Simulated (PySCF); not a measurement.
Gas-phase reaction: 2 C2HF3 + 2 C4H8 (isobutene) → 6 F + 3 C4H6 (butadiene)

Method: PySCF energies plus ideal-gas RRHO corrections (1 bar). † marks an energy on the PBE0/def2-TZVP geometry and frequencies; other levels use their own. MP2 and CCSD(T) freeze the core. Open shells (unrestricted): F (multiplicity 2); the rest are closed-shell singlets. Spin-orbit splitting is ignored; it lowers the true energy and changes the entropy of F. MP2 isn't extrapolated to the basis-set limit. CCSD(T) isn't extrapolated to the basis-set limit.

PBE/def2-SVP gives ΔH°(298 K) = 2089 kJ.

Task: What do CCSD(T)/def2-SVP†, HF/def2-TZVP†, MP2/def2-TZVPP† give?

Result: CCSD(T)/def2-SVP†: 1718 kJ; HF/def2-TZVP†: 1052 kJ; MP2/def2-TZVPP†: 1924 kJ. For scale, ΔH°(298 K) is 2089 kJ at this level, 1879 kJ at ωB97M-V/def2-TZVP†, and runs from 1052 to 2487 kJ over the 19 levels computed († marks an energy on the PBE0/def2-TZVP geometry).
